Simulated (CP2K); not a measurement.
# singlet MgH+: a chain of runs

We compute a series of 9 runs (HSE06/SZV-MOLOPT-SR-GTH, UHSE06/DZVP-MOLOPT-SR-GTH, HSE06/DZVP-MOLOPT-SR-GTH, UHSE06/DZVP-MOLOPT-PBE-GTH, HSE06/DZVP-MOLOPT-PBE-GTH, UHSE06/TZVP-MOLOPT-PBE-GTH, HSE06/TZVP-MOLOPT-PBE-GTH, UHSE06/TZV2P-MOLOPT-PBE-GTH, and more) of HMg. 

The calculation is run with CP2K 2026.2.

1 further run of the same task is left out (it didn't finish).

### 1 The structure to begin with

MgH+: 2 atoms, total charge +1, spin state singlet. As SMILES of the parent species, `[MgH]`. The shape comes from GFN2-xTB, which is rough for such elements, and wasn't checked as a minimum. That shape belongs to the parent species and isn't relaxed for this state.

Bond lengths: Mg1–H2 1.845 Å.

### 2 Energy and forces at HSE06/SZV-MOLOPT-SR-GTH (core potential, admm exchange PBEX, admm type ADMM2) (run 1)

Input file qs.inp:

```
&GLOBAL
  PROJECT_NAME qs
  RUN_TYPE ENERGY_FORCE
  PRINT_LEVEL MEDIUM
&END

&FORCE_EVAL
  METHOD QUICKSTEP
  &DFT
    BASIS_SET_FILE_NAME BASIS_MOLOPT
    BASIS_SET_FILE_NAME BASIS_ADMM_UZH
    POTENTIAL_FILE_NAME GTH_POTENTIALS
    CHARGE 1
    MULTIPLICITY 1
    &QS
      METHOD GPW
      EPS_DEFAULT 1.0E-10
    &END
    &MGRID
      CUTOFF 400
      REL_CUTOFF 50
      NGRIDS 4
    &END
    &POISSON
      PERIODIC NONE
      POISSON_SOLVER MULTIPOLE
    &END
    &SCF
      SCF_GUESS ATOMIC
      EPS_SCF 1.0E-06
      MAX_SCF 150
      ADDED_MOS 10
      &DIAGONALIZATION
        ALGORITHM STANDARD
      &END
      &MIXING
        METHOD DIRECT_P_MIXING
        ALPHA 0.4
      &END
    &END
    &XC
      &XC_FUNCTIONAL
        &HYB_GGA_XC_HSE06
        &END
      &END
      &HF
        FRACTION 0.25
        &SCREENING
          EPS_SCHWARZ 1.0E-09
          SCREEN_ON_INITIAL_P F
        &END
        &INTERACTION_POTENTIAL
          POTENTIAL_TYPE SHORTRANGE
          OMEGA 0.11
        &END
        &MEMORY
          MAX_MEMORY 1750
        &END
      &END
    &END
    &AUXILIARY_DENSITY_MATRIX_METHOD
      ADMM_TYPE ADMM2
      EXCH_CORRECTION_FUNC PBEX
    &END
    &PRINT
      &MOMENTS
        PERIODIC F
        REFERENCE COM
        MAX_MOMENT 1
      &END
      &MO ON
        ENERGIES T
        OCCUPATION_NUMBERS T
        NDIGITS 6
        &EACH
          QS_SCF 0
        &END
        ADD_LAST NUMERIC
      &END
      &HIRSHFELD OFF
      &END
    &END
  &END
  &SUBSYS
    &CELL
      ABC [angstrom] 12.2 11.1 11.4
      PERIODIC NONE
    &END
    &COORD
      Mg    -0.786090     0.258090    -0.408270
      H      0.786090    -0.258090     0.408270
    &END
    &TOPOLOGY
      &CENTER_COORDINATES
      &END
    &END
    &KIND Mg
      BASIS_SET ORB SZV-MOLOPT-SR-GTH-q10
      BASIS_SET AUX_FIT admm-tzp-q10
      POTENTIAL GTH-PBE-q10
    &END
    &KIND H
      BASIS_SET ORB SZV-MOLOPT-SR-GTH-q1
      BASIS_SET AUX_FIT admm-tzp-q1
      POTENTIAL GTH-PBE-q1
    &END
  &END
  &PRINT
    &FORCES ON
    &END
  &END
&END
```

Command:

```bash
$ OMP_NUM_THREADS=2 cp2k.psmp -i qs.inp > qs.out 2>&1
```

Log:

```text
CP2K| version string:                                       CP2K version 2026.2
[...]
 GLOBAL| Method name                                                        CP2K
[...]
 GLOBAL| Run type                                                   ENERGY_FORCE
[...]
 DFT| Spin restricted Kohn-Sham (RKS) calculation                            RKS
 DFT| Multiplicity                                                             1
[...]
 DFT| Charge                                                                   1
[...]
 FUNCTIONAL| HYB_GGA_XC_HSE06:
[...]
 QS| Method:                                                                 GPW
[...]
 QS| Density cutoff [a.u.]:                                                200.0
[...]
 QS| Relative density cutoff [a.u.]:                                        25.0
[...]
                             - Atoms:                                          2
[...]
                             - Spherical basis functions:                      6
[...]
 Number of electrons:                                                         10
[...]
     1 P_Mix/Diag. 0.40E+00    4.4     1.34196524       -62.6591510824 -6.27E+01
[...]
  *** SCF run converged in    11 steps ***
[...]
  Overlap energy of the core charge distribution:               0.00000000000000
  Self energy of the core charge distribution:               -147.75717916674401
  Core Hamiltonian energy:                                     43.23228438981138
  Hartree energy:                                              49.63558607934575
  Exchange-correlation energy:                                 -6.73788655324009
  Hartree-Fock Exchange energy:                                -1.86181240520840
  Total energy:                                               -63.48900765603537
[...]
 ENERGY| Total FORCE_EVAL ( QS ) energy [hartree]            -63.489007656035007
[...]
```

Wall time 50 s (2 threads of Intel Xeon 6975P-C (Granite Rapids), shared host); peak memory 1.6 GiB.

### 3 Doublet neutral MgH: energy and gradient at UHSE06/DZVP-MOLOPT-SR-GTH (core potential, admm exchange PBEX, admm type ADMM2) (run 2)

Input file calc.inp:

```
&GLOBAL
   PROJECT_NAME calc
   RUN_TYPE ENERGY_FORCE
   PRINT_LEVEL MEDIUM
&END GLOBAL

&FORCE_EVAL
   METHOD QS
   &DFT
      BASIS_SET_FILE_NAME BASIS_MOLOPT
      BASIS_SET_FILE_NAME BASIS_ADMM_UZH
      POTENTIAL_FILE_NAME GTH_POTENTIALS
      CHARGE 0
      MULTIPLICITY 2
      UKS T
      &QS
         METHOD GPW
         EPS_DEFAULT 1.0E-10
      &END QS
      &MGRID
         CUTOFF 400
         REL_CUTOFF 50
         NGRIDS 4
      &END MGRID
      &POISSON
         PERIODIC NONE
         POISSON_SOLVER MULTIPOLE
      &END POISSON
      &SCF
         SCF_GUESS ATOMIC
         EPS_SCF 1.0E-06
         MAX_SCF 40
         &OT ON
            MINIMIZER DIIS
            PRECONDITIONER FULL_SINGLE_INVERSE
         &END OT
         &OUTER_SCF
            EPS_SCF 1.0E-06
            MAX_SCF 5
         &END OUTER_SCF
      &END SCF
      &XC
         &XC_FUNCTIONAL
            &HYB_GGA_XC_HSE06
            &END HYB_GGA_XC_HSE06
         &END XC_FUNCTIONAL
         &HF
            FRACTION 0.25
            &SCREENING
               EPS_SCHWARZ 1.0E-09
               SCREEN_ON_INITIAL_P F
            &END SCREENING
            &INTERACTION_POTENTIAL
               POTENTIAL_TYPE SHORTRANGE
               OMEGA 0.11
            &END INTERACTION_POTENTIAL
            &MEMORY
               MAX_MEMORY 1750
            &END MEMORY
         &END HF
      &END XC
      &AUXILIARY_DENSITY_MATRIX_METHOD
         ADMM_TYPE ADMM2
         EXCH_CORRECTION_FUNC PBEX
      &END AUXILIARY_DENSITY_MATRIX_METHOD
      &PRINT
         &MOMENTS
            PERIODIC F
            REFERENCE COM
            MAX_MOMENT 1
         &END MOMENTS
         &MO_CUBES
            NLUMO 5
            NHOMO -1
            WRITE_CUBE F
         &END MO_CUBES
         &HIRSHFELD OFF
         &END HIRSHFELD
      &END PRINT
   &END DFT
   &SUBSYS
      &CELL
         ABC [angstrom] 12.2 11.1 11.4
         PERIODIC NONE
      &END CELL
      &COORD
         Mg    -0.786090     0.258090    -0.408270
         H      0.786090    -0.258090     0.408270
      &END COORD
      &TOPOLOGY
         &CENTER_COORDINATES
         &END CENTER_COORDINATES
      &END TOPOLOGY
      &KIND Mg
         BASIS_SET ORB DZVP-MOLOPT-SR-GTH-q10
         BASIS_SET AUX_FIT admm-tzp-q10
         POTENTIAL GTH-PBE-q10
      &END KIND
      &KIND H
         BASIS_SET ORB DZVP-MOLOPT-SR-GTH-q1
         BASIS_SET AUX_FIT admm-tzp-q1
         POTENTIAL GTH-PBE-q1
      &END KIND
   &END SUBSYS
   &PRINT
      &FORCES ON
      &END FORCES
   &END PRINT
&END FORCE_EVAL
```

Command:

```bash
$ OMP_NUM_THREADS=2 cp2k.psmp -i calc.inp > calc.out 2>&1
```

Log:

```text
CP2K| version string:                                       CP2K version 2026.2
[...]
 GLOBAL| Method name                                                        CP2K
[...]
 GLOBAL| Run type                                                   ENERGY_FORCE
[...]
 DFT| Spin unrestricted (spin-polarized) Kohn-Sham calculation               UKS
 DFT| Multiplicity                                                             2
[...]
 DFT| Charge                                                                   0
[...]
 FUNCTIONAL| HYB_GGA_XC_HSE06:
[...]
 QS| Method:                                                                 GPW
[...]
 QS| Density cutoff [a.u.]:                                                200.0
[...]
 QS| Relative density cutoff [a.u.]:                                        25.0
[...]
                             - Atoms:                                          2
[...]
                             - Spherical basis functions:                     14
[...]
 Number of electrons:                                                          6
[...]
     1 OT DIIS     0.80E-01    7.6     0.21093484       -63.4904615130 -6.35E+01
[...]
  *** SCF run converged in    16 steps ***
[...]
  Overlap energy of the core charge distribution:               0.00000000000000
  Self energy of the core charge distribution:               -147.75717916674401
  Core Hamiltonian energy:                                     43.70577783379142
  Hartree energy:                                              49.15568535713744
  Exchange-correlation energy:                                 -6.96560691306196
  Hartree-Fock Exchange energy:                                -1.90850705343296
  Total energy:                                               -63.76982994231007
[...]
 ENERGY| Total FORCE_EVAL ( QS ) energy [hartree]            -63.769829942320641
[...]
```

Run time: 7.8 min. Hardware: 2 threads of Intel Xeon 6975P-C (Granite Rapids), shared host; peak memory 2 GiB.

Run 3 isn't shown in full; the table further down has it.

### 4 Doublet neutral MgH: energy and forces at UHSE06/DZVP-MOLOPT-PBE-GTH (core potential, admm exchange PBEX, admm type ADMM2) (run 4)

Input file gas.inp:

```
&GLOBAL
  PROJECT gas
  RUN_TYPE ENERGY_FORCE
  PRINT_LEVEL MEDIUM
&END GLOBAL

&FORCE_EVAL
  METHOD QS
  &DFT
    BASIS_SET_FILE_NAME BASIS_MOLOPT_UZH
    BASIS_SET_FILE_NAME BASIS_ADMM_UZH
    POTENTIAL_FILE_NAME POTENTIAL_UZH
    CHARGE 0
    MULTIPLICITY 2
    SPIN_POLARIZED T
    &QS
      METHOD GPW
      EPS_DEFAULT 1.0E-10
    &END QS
    &MGRID
      CUTOFF 400
      REL_CUTOFF 50
      NGRIDS 4
    &END MGRID
    &POISSON
      PERIODIC NONE
      POISSON_SOLVER MULTIPOLE
    &END POISSON
    &SCF
      SCF_GUESS ATOMIC
      EPS_SCF 1.0E-06
      MAX_SCF 40
      &OT ON
        MINIMIZER DIIS
        PRECONDITIONER FULL_SINGLE_INVERSE
      &END OT
      &OUTER_SCF
        EPS_SCF 1.0E-06
        MAX_SCF 5
      &END OUTER_SCF
    &END SCF
    &XC
      &XC_FUNCTIONAL
        &HYB_GGA_XC_HSE06
        &END HYB_GGA_XC_HSE06
      &END XC_FUNCTIONAL
      &HF
        FRACTION 0.25
        &SCREENING
          EPS_SCHWARZ 1.0E-09
          SCREEN_ON_INITIAL_P F
        &END SCREENING
        &INTERACTION_POTENTIAL
          POTENTIAL_TYPE SHORTRANGE
          OMEGA 0.11
        &END INTERACTION_POTENTIAL
        &MEMORY
          MAX_MEMORY 1750
        &END MEMORY
      &END HF
    &END XC
    &AUXILIARY_DENSITY_MATRIX_METHOD
      ADMM_TYPE ADMM2
      EXCH_CORRECTION_FUNC PBEX
    &END AUXILIARY_DENSITY_MATRIX_METHOD
    &PRINT
      &MOMENTS
        PERIODIC F
        REFERENCE COM
        MAX_MOMENT 1
      &END MOMENTS
      &MO_CUBES
        NLUMO 5
        NHOMO -1
        WRITE_CUBE F
      &END MO_CUBES
      &HIRSHFELD OFF
      &END HIRSHFELD
    &END PRINT
  &END DFT
  &SUBSYS
    &CELL
      ABC [angstrom] 12.2 11.1 11.4
      PERIODIC NONE
    &END CELL
    &COORD
      Mg    -0.786090     0.258090    -0.408270
      H      0.786090    -0.258090     0.408270
    &END COORD
    &TOPOLOGY
      &CENTER_COORDINATES
      &END CENTER_COORDINATES
    &END TOPOLOGY
    &KIND Mg
      BASIS_SET ORB DZVP-MOLOPT-PBE-GTH-q10
      BASIS_SET AUX_FIT admm-tzp-q10
      POTENTIAL GTH-PBE-q10
    &END KIND
    &KIND H
      BASIS_SET ORB DZVP-MOLOPT-PBE-GTH-q1
      BASIS_SET AUX_FIT admm-tzp-q1
      POTENTIAL GTH-PBE-q1
    &END KIND
  &END SUBSYS
  &PRINT
    &FORCES ON
    &END FORCES
  &END PRINT
&END FORCE_EVAL
```

Command:

```bash
$ OMP_NUM_THREADS=2 cp2k.psmp -i gas.inp -o gas.out
```

Log:

```text
CP2K| version string:                                       CP2K version 2026.2
[...]
 GLOBAL| Method name                                                        CP2K
[...]
 GLOBAL| Run type                                                   ENERGY_FORCE
[...]
 DFT| Spin unrestricted (spin-polarized) Kohn-Sham calculation               UKS
 DFT| Multiplicity                                                             2
[...]
 DFT| Charge                                                                   0
[...]
 FUNCTIONAL| HYB_GGA_XC_HSE06:
[...]
 QS| Method:                                                                 GPW
[...]
 QS| Density cutoff [a.u.]:                                                200.0
[...]
 QS| Relative density cutoff [a.u.]:                                        25.0
[...]
                             - Atoms:                                          2
[...]
                             - Spherical basis functions:                     14
[...]
 Number of electrons:                                                          6
[...]
     1 OT DIIS     0.80E-01    7.7     0.35292625       -61.4719199193 -6.15E+01
[...]
  *** SCF run converged in    27 steps ***
[...]
  Overlap energy of the core charge distribution:               0.00000000000000
  Self energy of the core charge distribution:               -147.80697964933117
  Core Hamiltonian energy:                                     43.61047989604552
  Hartree energy:                                              49.23180964345088
  Exchange-correlation energy:                                 -6.95286421325018
  Hartree-Fock Exchange energy:                                -1.90941146598408
  Total energy:                                               -63.82696578906902
[...]
 ENERGY| Total FORCE_EVAL ( QS ) energy [hartree]            -63.826965789089229
[...]
```

Run time: 9.6 min. Hardware: 2 threads of Intel Xeon 6975P-C (Granite Rapids), shared host; peak memory 2 GiB.

Runs 5 to 8 aren't shown in full; the table further down has their settings and results.

### 5 Energy and gradient at HSE06/TZV2P-MOLOPT-PBE-GTH (core potential, admm exchange PBEX, admm type ADMM2) (run 9)

Input file run.inp:

```
&GLOBAL
  PROJECT run
  RUN_TYPE ENERGY_FORCE
  PRINT_LEVEL MEDIUM
&END GLOBAL
&FORCE_EVAL
  METHOD Quickstep
  &DFT
    BASIS_SET_FILE_NAME BASIS_MOLOPT_UZH
    BASIS_SET_FILE_NAME BASIS_ADMM_UZH
    POTENTIAL_FILE_NAME POTENTIAL_UZH
    CHARGE 1
    ! Quickstep
    &QS
      METHOD GPW
      EPS_DEFAULT 1.0E-10
    &END QS
    &MGRID
      CUTOFF 400
      REL_CUTOFF 50
      NGRIDS 4
    &END MGRID
    &POISSON
      PERIODIC NONE
      POISSON_SOLVER MULTIPOLE
    &END POISSON
    &SCF
      SCF_GUESS ATOMIC
      EPS_SCF 1.0E-06
      MAX_SCF 150
      ADDED_MOS 10
      &DIAGONALIZATION
        ALGORITHM STANDARD
      &END DIAGONALIZATION
      &MIXING
        METHOD DIRECT_P_MIXING
        ALPHA 0.4
      &END MIXING
    &END SCF
    ! functional
    &XC
      &XC_FUNCTIONAL
        &HYB_GGA_XC_HSE06
        &END HYB_GGA_XC_HSE06
      &END XC_FUNCTIONAL
      ! exact exchange
      &HF
        FRACTION 0.25
        &SCREENING
          EPS_SCHWARZ 1.0E-09
        &END SCREENING
        &INTERACTION_POTENTIAL
          POTENTIAL_TYPE SHORTRANGE
          OMEGA 0.11
        &END INTERACTION_POTENTIAL
        &MEMORY
          MAX_MEMORY 1750
        &END MEMORY
      &END HF
    &END XC
    &AUXILIARY_DENSITY_MATRIX_METHOD
      ADMM_TYPE ADMM2
      EXCH_CORRECTION_FUNC PBEX
    &END AUXILIARY_DENSITY_MATRIX_METHOD
    ! extra output
    &PRINT
      &MOMENTS
        PERIODIC F
        REFERENCE COM
        MAX_MOMENT 1
      &END MOMENTS
      &MO ON
        ENERGIES T
        OCCUPATION_NUMBERS T
        NDIGITS 6
        &EACH
          QS_SCF 0
        &END EACH
        ADD_LAST NUMERIC
      &END MO
      &HIRSHFELD OFF
      &END HIRSHFELD
    &END PRINT
  &END DFT
  &SUBSYS
    ! vacuum box
    &CELL
      ABC 12.2 11.1 11.4
      PERIODIC NONE
    &END CELL
    &COORD
      Mg    -0.786090     0.258090    -0.408270
      H      0.786090    -0.258090     0.408270
    &END COORD
    &TOPOLOGY
      &CENTER_COORDINATES
      &END CENTER_COORDINATES
    &END TOPOLOGY
    &KIND Mg
      BASIS_SET ORB TZV2P-MOLOPT-PBE-GTH-q10
      BASIS_SET AUX_FIT admm-tzp-q10
      POTENTIAL GTH-PBE-q10
    &END KIND
    &KIND H
      BASIS_SET ORB TZV2P-MOLOPT-PBE-GTH-q1
      BASIS_SET AUX_FIT admm-tzp-q1
      POTENTIAL GTH-PBE-q1
    &END KIND
  &END SUBSYS
  &PRINT
    &FORCES ON
    &END FORCES
  &END PRINT
&END FORCE_EVAL
```

Command:

```bash
$ OMP_NUM_THREADS=2 cp2k.psmp -i run.inp -o run.out
```

Log:

```text
CP2K| version string:                                       CP2K version 2026.2
[...]
 GLOBAL| Method name                                                        CP2K
[...]
 GLOBAL| Run type                                                   ENERGY_FORCE
[...]
 DFT| Spin restricted Kohn-Sham (RKS) calculation                            RKS
 DFT| Multiplicity                                                             1
[...]
 DFT| Charge                                                                   1
[...]
 FUNCTIONAL| HYB_GGA_XC_HSE06:
[...]
 QS| Method:                                                                 GPW
[...]
 QS| Density cutoff [a.u.]:                                                200.0
[...]
 QS| Relative density cutoff [a.u.]:                                        25.0
[...]
                             - Atoms:                                          2
[...]
                             - Spherical basis functions:                     32
[...]
 Number of electrons:                                                         10
[...]
     1 P_Mix/Diag. 0.40E+00    4.2     0.50741049       -62.9107887615 -6.29E+01
[...]
  *** SCF run converged in    13 steps ***
[...]
  Overlap energy of the core charge distribution:               0.00000000000000
  Self energy of the core charge distribution:               -147.80697964933117
  Core Hamiltonian energy:                                     43.31920830583506
  Hartree energy:                                              49.56317237139982
  Exchange-correlation energy:                                 -6.76854091094025
  Hartree-Fock Exchange energy:                                -1.87340678250908
  Total energy:                                               -63.56654666554562
[...]
 ENERGY| Total FORCE_EVAL ( QS ) energy [hartree]            -63.566546665545701
[...]
```

It took 57 s on 2 threads of Intel Xeon 6975P-C (Granite Rapids), shared host; peak memory 1.6 GiB.

### 6 All runs side by side

```csv
run,level,iteration cap,solver,partner,energy (Eh),HOMO energy (eV),LUMO energy (eV),HOMO–LUMO gap (eV),wall time
1,"HSE06/SZV-MOLOPT-SR-GTH (core potential, admm exchange PBEX, admm type ADMM2)",150,DIAG,cation,-63.489008,-14.00,-7.64,6.36,50 s
2,"UHSE06/DZVP-MOLOPT-SR-GTH (core potential, admm exchange PBEX, admm type ADMM2)",40,OT,base,-63.769830,-4.11,-1.81,–,7.8 min
3,"HSE06/DZVP-MOLOPT-SR-GTH (core potential, admm exchange PBEX, admm type ADMM2)",150,DIAG,cation,-63.515704,-13.61,-9.43,4.18,50 s
4,"UHSE06/DZVP-MOLOPT-PBE-GTH (core potential, admm exchange PBEX, admm type ADMM2)",40,OT,base,-63.826966,-4.51,-2.44,–,9.6 min
5,"HSE06/DZVP-MOLOPT-PBE-GTH (core potential, admm exchange PBEX, admm type ADMM2)",150,DIAG,cation,-63.562148,-13.74,-9.66,4.07,74 s
6,"UHSE06/TZVP-MOLOPT-PBE-GTH (core potential, admm exchange PBEX, admm type ADMM2)",40,OT,base,-63.827231,-4.49,-2.41,–,7 min
7,"HSE06/TZVP-MOLOPT-PBE-GTH (core potential, admm exchange PBEX, admm type ADMM2)",150,DIAG,cation,-63.563093,-13.72,-9.65,4.08,51 s
8,"UHSE06/TZV2P-MOLOPT-PBE-GTH (core potential, admm exchange PBEX, admm type ADMM2)",40,OT,base,-63.830228,-4.54,-2.50,–,6.8 min
9,"HSE06/TZV2P-MOLOPT-PBE-GTH (core potential, admm exchange PBEX, admm type ADMM2)",150,DIAG,cation,-63.566547,-13.64,-9.60,4.04,57 s
```

### 7 Results

| quantity | value |
| --- | --- |
| run 9, HSE06/TZV2P-MOLOPT-PBE-GTH: total energy | -63.56655 Eh |
| run 9, HSE06/TZV2P-MOLOPT-PBE-GTH: HOMO energy | -13.64 eV |
| run 9, HSE06/TZV2P-MOLOPT-PBE-GTH: LUMO energy | -9.60 eV |
| run 9, HSE06/TZV2P-MOLOPT-PBE-GTH: HOMO–LUMO gap | 4.04 eV |
| vertical ionisation energy (to the singlet cation), UHSE06/DZVP-MOLOPT-SR-GTH | 6.915 eV |
| vertical ionisation energy (to the singlet cation), UHSE06/DZVP-MOLOPT-PBE-GTH | 7.206 eV |
| vertical ionisation energy (to the singlet cation), UHSE06/TZVP-MOLOPT-PBE-GTH | 7.188 eV |
| vertical ionisation energy (to the singlet cation), UHSE06/TZV2P-MOLOPT-PBE-GTH | 7.175 eV |

What this shows: At UHSE06/DZVP-MOLOPT-SR-GTH: the vertical ionisation energy comes to 6.92 eV (667 kJ/mol). Only the singlet of the ionised species was computed; a triplet could lie lower. At UHSE06/DZVP-MOLOPT-PBE-GTH: the vertical ionisation energy comes to 7.21 eV (695 kJ/mol). At UHSE06/TZVP-MOLOPT-PBE-GTH: removing an electron at fixed nuclei costs 7.19 eV (166 kcal/mol). At UHSE06/TZV2P-MOLOPT-PBE-GTH: removing an electron at fixed nuclei costs 7.18 eV (165 kcal/mol). Over runs 1, 3, 5, 7, 9 the HOMO–LUMO gap runs from 4.04 eV (HSE06/TZV2P-MOLOPT-PBE-GTH) to 6.36 eV (HSE06/SZV-MOLOPT-SR-GTH). In run 1 the basis is minimal, so the values are rough. All runs together took 36 min, the longest 9.6 min.
